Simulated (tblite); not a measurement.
Compound: C₄H₈N₂ (charge +1 and doublet state).
Numbering: `[H]/[N:4]=[C:3](/[CH:2]=[CH2:1])[CH2:5][NH2+:6]` (hydrogens: H7, H8 on C1; H9 on C2; H10 on N4; H11, H12 on C5; H13, H14 on N6)

A start from a force field or distance geometry was refined with GFN2-xTB geometry optimisation, gas phase (tblite 0.8.0). Values at the start:

| coordinate | start |
| --- | --- |
| C1=C2 | 1.334 Å |
| C1–H7 | 1.092 Å |
| C1–H8 | 1.085 Å |
| C2–C3 | 1.441 Å |
| C2–H9 | 1.088 Å |
| C3=N4 | 1.305 Å |
| C3–C5 | 1.493 Å |
| N4–H10 | 1.046 Å |
| C5–N6 | 1.431 Å |
| C5–H11 | 1.116 Å |
| N6–H13 | 1.011 Å |
| N6–H14 | 1.024 Å |
| C1–C2–C3 | 123.9° |
| C2–C3–N4 | 118.9° |
| C2–C3–C5 | 124.3° |
| C3–C5–N6 | 107.4° |
| N4–C3–C5 | 116.8° |
| C1–C2–C3–N4 | 180° |
| C2–C3–C5–N6 | -60° |

Q: How do these coordinates change at the GFN2-xTB level?

A: 
```tsv
coordinate	GFN2-xTB (Å or °)	change
C3–C5	1.605	+0.112
C3=N4	1.231	-0.074
C5–N6	1.382	-0.049
N4–H10	1.007	-0.039
C5–H11	1.091	-0.025
N6–H14	1.009	-0.015
C1–H7	1.078	-0.014
C2–C3	1.451	+0.010
C1–H8	1.079	-0.006
C1=C2	1.328	-0.006
C2–H9	1.083	-0.005
N6–H13	1.009	-0.002
C2–C3–C5	116.3	-8.0
C3–C5–N6	112.1	+4.7
C2–C3–N4	123.1	+4.2
N4–C3–C5	120.7	+3.9
C1–C2–C3	127.1	+3.2
C1–C2–C3–N4	169	-11
C2–C3–C5–N6	-70	-10
```

The energy falls by 17.6 kcal/mol over 76 L-BFGS steps, the largest force on an atom goes from 3.39 to 0.010 eV/Å, and the atoms move by 0.467 Å rms after alignment. The bond that changes most is C3–C5 (ends: carbon bonded to 2 C and N; carbon bonded to C, N and 2 H), which lengthens by 0.112 Å. Bonds longer at the end by more than 0.005 Å: 2 of 13; shorter: 10. Among the dihedrals that turn most is H12–C5–N6–H13, from -152° to -47°. Rotational constants go from 4207, 3716, 2175 to 4174, 3530, 2120 MHz.

Its GFN2-xTB frequencies are all real (lowest 68 cm⁻¹). 3 starts were optimised and ended at 0.00, 0.20 and 0.21 kcal/mol (GFN2-xTB); the lowest of these is shown.

One conformer stands for the species.

The numbers are calculated, not measured.

Wall times with 14 atoms in the input: GFN2-xTB harmonic vibrations run, 0.3 s; GFN2-xTB geometry optimisation, 0.34 s. They ran on one thread of Arm Neoverse V1. The times give a sense of scale, and aren't a controlled comparison. The hosts were shared with other jobs.
